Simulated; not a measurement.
Input:
A basis named .json is the Basis Set Exchange file of that set.

Input:
```yaml
crystal:
  periodic: [false, false, false]
  atoms:
    - {symbol: C, position_ang: [1.59577276, 0.60735249, -0.00303790]}
    - {symbol: C, position_ang: [0.14939776, 0.86597711, 0.00265968]}
    - {symbol: S, position_ang: [-0.77340361, -0.76710447, -0.00024781]}
    - {symbol: H, position_ang: [-2.01153521, -0.23982881, 0.00574246]}
    - {symbol: H, position_ang: [-0.16070442, 1.40486001, 0.89644844]}
    - {symbol: H, position_ang: [-0.16656328, 1.41134253, -0.88512502]}
    - {symbol: H, position_ang: [2.12416867, 0.42528553, 0.92200877]}
    - {symbol: H, position_ang: [2.11806883, 0.43203467, -0.93284027]}
basis:
  gaussian:
    orbitals: cc-pV_Q+d_Z.json
    fitting: {mean_field: def2-universal-jkfit, correlation: cc-pVQZ-RIFIT.json}
magnetization: {spin_polarized: true, initial_magnetization: 1}
correlation: {method: mp2, electrons: outside_noble_gas}
```

Task: Predict the final energy.

Result: -476.71738 Eh (RI-MP2/cc-pV(Q+d)Z). The basis has 324 functions.

It need not be the lowest isomer of its formula.
